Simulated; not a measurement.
Input file:

```yaml
crystal:
  periodic: [false, false, false]
  atoms:
    - {symbol: Si, position_ang: [0.119613, 0.022165, 1.727802]}
    - {symbol: As, position_ang: [-0.045261, -0.027921, -0.636048]}
    - {symbol: H, position_ang: [0.031360, 1.457837, -0.865562]}
basis:
  gaussian: {orbitals: cc-pVDZ}
magnetization: {spin_polarized: true, initial_magnetization: 2}
hamiltonian: {xc: hf}
accuracy: high
output: {orbitals: {seedname: orbitals}}
```

```sh
$ dft run in.yaml --threads 1 --pin off --events-out ev --progress --plain --max-ram 2393MiB
```

(1) Roughly how long does this take on 1 thread of Intel Xeon Platinum 8259CL, shared host, and how much host memory?

```
1003 factors; integrals over basis functions are off by at most 4.5e-9 eV
mean field evaluation 1: about -68669.4945 eV, gradient 7.4e0 eV
mean field evaluation 2: about -68669.5036 eV, gradient 7.4e0 eV
mean field evaluation 4: about -68670.3033 eV, gradient 1.7e0 eV
mean field evaluation 8: about -68670.3529 eV, gradient 1.4e-1 eV
mean field evaluation 16: about -68670.5960 eV, gradient 8.3e-2 eV
mean field evaluation 32: about -68670.2702 eV, gradient 7.4e-1 eV
mean field evaluation 64: about -68670.3461 eV, gradient 5.4e-5 eV
mean field evaluation 96: about -68671.0386 eV, gradient 1.1e-2 eV
mean field evaluation 128: about -68671.0381 eV, gradient 2.6e-2 eV
mean field evaluation 160: about -68670.7060 eV, gradient 2.9e-1 eV
mean field evaluation 192: about -68670.6792 eV, gradient 3.0e-1 eV
mean field evaluation 224: about -68670.6433 eV, gradient 3.9e-1 eV
mean field evaluation 256: about -68670.3441 eV, gradient 1.2e-5 eV
mean field evaluation 288: about -68670.0453 eV, gradient 4.0e0 eV
mean field -68671.03872199 eV, -2523.6141261313 hartree, gradient 1.1e-8 eV, S^2 2.027004; 12 other end points of the search recorded, 0 dependent functions left out
reference -68671.03872199 eV, -2523.6141261313 hartree; 25, 23 occupied and 25, 27 virtual orbitals, 1003 factors
Total energy: -68671.03872199 eV, -2523.6141261313 hartree
```

Answers

(1) 10 s wall and 0.21 GiB.
